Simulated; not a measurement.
# triplet CH4: levels of theory compared

We compute a comparison of 6 runs (U-r2SCAN0/6-31G, U-revPBE/6-31G, U-wB97M-V/3-21G, UCAM-B3LYP/6-31G, UCCSDT(Q)/6-31G, UCCSDTQ/6-31G) of triplet CH4. 

Program for the calculation: unnamed code.

56 further runs of the same task are left out: 2 that didn't finish, 54 set aside as unsound or not needed.

**1. The system as given**

The species is CH4 (5 atoms), meant as a triplet with charge 0. SMILES of the parent species: `C`. The shape is that of a PBE0-D4/def2-TZVP optimisation. That shape belongs to the parent species and isn't relaxed for this state.

Bond lengths: C1–H2 1.090 Å, C1–H3 1.090 Å, C1–H4 1.090 Å, C1–H5 1.090 Å. Angles: H2–C1–H3 109.5°, H2–C1–H4 109.5°, H2–C1–H5 109.5°, H3–C1–H4 109.5°, H3–C1–H5 109.5°, H4–C1–H5 109.5°.

**2. The energy at U-r2SCAN0/6-31G (run 1)**

Input file run.yaml:

```yaml
crystal:
  periodic: [false, false, false]
  atoms:
    - {symbol: C, position_ang: [0.000000, -0.000000, -0.000000]}
    - {symbol: H, position_ang: [0.159000, -0.243200, 1.050200]}
    - {symbol: H, position_ang: [-1.006700, 0.395200, -0.132900]}
    - {symbol: H, position_ang: [0.119700, -0.899500, -0.603300]}
    - {symbol: H, position_ang: [0.728100, 0.747400, -0.313900]}
basis:
  gaussian: {orbitals: 6-31G}
magnetization: {spin_polarized: true, initial_magnetization: 2}
hamiltonian: {xc: {name: r2SCAN0}}
accuracy: high
```

Run with:

```bash
$ dft run run.yaml --threads 1 --pin off --max-ram 2610MiB --events-out events.jsonl --progress --plain --runs-dir runs
```

Standard output:

```text
Warning: RAYON_NUM_THREADS=1 ignored (pool sized by the plan → 1); use --threads N
Functional definition: r2SCAN0
  name "r2SCAN0"
  parameter a = 0.25
  parameter k0 = 0.174
  parameter k1 = 0.065
  parameter a1 = 4.9479
  exchange = (1 - a)*r2scan_x(k0 = k0, k1 = k1, a1 = a1) + a*exact_x
  correlation = r2scan_c
411 factors; integrals over basis functions are off by at most 2.1e-9 eV
mean field evaluation 1: about -1088.1914 eV, gradient 1.3e1 eV
mean field evaluation 2: about -1088.5647 eV, gradient 1.0e1 eV
mean field evaluation 4: about -1089.1477 eV, gradient 1.7e-1 eV
mean field evaluation 8: about -1089.1415 eV, gradient 1.2e-1 eV
mean field evaluation 16: about -1089.4783 eV, gradient 8.2e-4 eV
mean field -1089.47834649 eV, -40.0375907585 hartree, gradient 7.7e-8 eV, S^2 2.003413; 4 other end points of the search recorded, 0 dependent functions left out
reference -1089.47834710 eV, -40.0375907811 hartree; 6, 4 occupied and 11, 13 virtual orbitals, 411 factors
Total energy: -1089.47834710 eV, -40.0375907811 hartree
```

It took 2.5 s on 1 thread of Arm Neoverse V2, shared host; peak memory 0.16 GiB.

**3. A single-point energy at U-revPBE/6-31G (run 2)**

run.yaml, as its differences from that of step 2:

```diff
@@ -10,4 +10,5 @@
   gaussian: {orbitals: 6-31G}
+total_charge: 0
 magnetization: {spin_polarized: true, initial_magnetization: 2}
-hamiltonian: {xc: {name: r2SCAN0}}
+hamiltonian: {xc: {name: revPBE}}
 accuracy: high
```

Run with:

```bash
$ dft run run.yaml --threads 1 --pin off --max-ram 2610MiB --events-out events.jsonl --progress --plain --runs-dir runs
```

Standard output:

```text
Warning: RAYON_NUM_THREADS=1 ignored (pool sized by the plan → 1); use --threads N
Functional definition: revPBE
  name "revPBE"
  parameter kappa = 1.245
  parameter beta = 0.06672455060314922
  exchange = pbe_x(kappa = kappa, mu = beta*pi^2/3)
  correlation = pbe_c(beta = beta)
411 factors; integrals over basis functions are off by at most 2.1e-9 eV
mean field evaluation 1: about -1087.9596 eV, gradient 2.0e1 eV
mean field evaluation 2: about -1085.5462 eV, gradient 2.6e1 eV
mean field evaluation 4: about -1088.8606 eV, gradient 9.7e0 eV
mean field evaluation 8: about -1090.2813 eV, gradient 5.8e-1 eV
mean field evaluation 16: about -1090.2807 eV, gradient 8.3e-4 eV
mean field evaluation 32: about -1088.7462 eV, gradient 6.0e0 eV
mean field evaluation 64: about -1090.2808 eV, gradient 1.1e-8 eV
mean field evaluation 96: about -1090.2801 eV, gradient 3.3e-6 eV
mean field -1090.28077727 eV, -40.0670795458 hartree, gradient 1.2e-8 eV, S^2 2.001715; 12 other end points of the search recorded, 0 dependent functions left out
reference -1090.28078020 eV, -40.0670796536 hartree; 6, 4 occupied and 11, 13 virtual orbitals, 411 factors
Total energy: -1090.28078020 eV, -40.0670796536 hartree
```

Wall time 3.3 s (1 thread of Arm Neoverse V2, shared host); peak memory 0.1 GiB.

Runs 3 to 5 aren't shown in full; the table further down has their settings and results.

**4. The energy at UCCSDTQ/6-31G (run 6)**

Input file input.yaml:

```yaml
crystal:
  periodic: [false, false, false]
  atoms:
    - {symbol: C, position_ang: [0.000000, -0.000000, -0.000000]}
    - {symbol: H, position_ang: [0.159000, -0.243200, 1.050200]}
    - {symbol: H, position_ang: [-1.006700, 0.395200, -0.132900]}
    - {symbol: H, position_ang: [0.119700, -0.899500, -0.603300]}
    - {symbol: H, position_ang: [0.728100, 0.747400, -0.313900]}
basis:
  gaussian:
    orbitals: 6-31G
magnetization:
  spin_polarized: true
  initial_magnetization: 2
correlation:
  method: ccsdtq
  frozen_orbitals: {C: 1, H: 0}
accuracy: high
scf:
  omitted_lower_state_checks: [cluster_reference, increment]
```

Run with:

```bash
$ dft run input.yaml --threads 1 --pin off --max-ram 2610MiB --events-out events.jsonl --progress --plain --runs-dir runs
```

Standard output:

```text
Warning: RAYON_NUM_THREADS=1 ignored (pool sized by the plan → 1); use --threads N
[... 14 lines left out ...]
1 core orbitals not correlated: weight in the atoms' cores, before any rotation towards them, 1.000 or more for the frozen orbitals, at most 0.000 for the correlated occupied ones
[... 152 lines left out ...]
Total energy: -1084.75170395 eV, -39.8638898492 hartree
Checks for a lower state left out: cluster_reference, increment
```

Wall time 95 s (1 thread of Arm Neoverse V2, shared host); peak memory 0.14 GiB.

**5. The series**

```
run             level  frozen core orbitals  energy (Eh)   ⟨S²⟩  wall time
  1   U-r2SCAN0/6-31G                     –   -40.037591  2.003      2.5 s
  2    U-revPBE/6-31G                     –   -40.067080  2.002      3.3 s
  3   U-wB97M-V/3-21G                     –   -39.795215  2.002        9 s
  4  UCAM-B3LYP/6-31G                     –   -40.038321  2.002      1.4 s
  5   UCCSDT(Q)/6-31G                     1   -39.863821  2.007      1.9 s
  6     UCCSDTQ/6-31G                     1   -39.863890  2.007       95 s
```

**6. Results**

```
                                         quantity         value
                              run 6: total energy  -39.86389 Eh
run 6: correlation energy (1 core orbital frozen)    -104.2 mEh
         run 6: ⟨S²⟩ of the reference determinant         2.007
                             run 6: T1 diagnostic         0.069
```

In words: Totals of different functionals can't be ranked against each other. All runs together took 1.9 min, the longest 95 s.
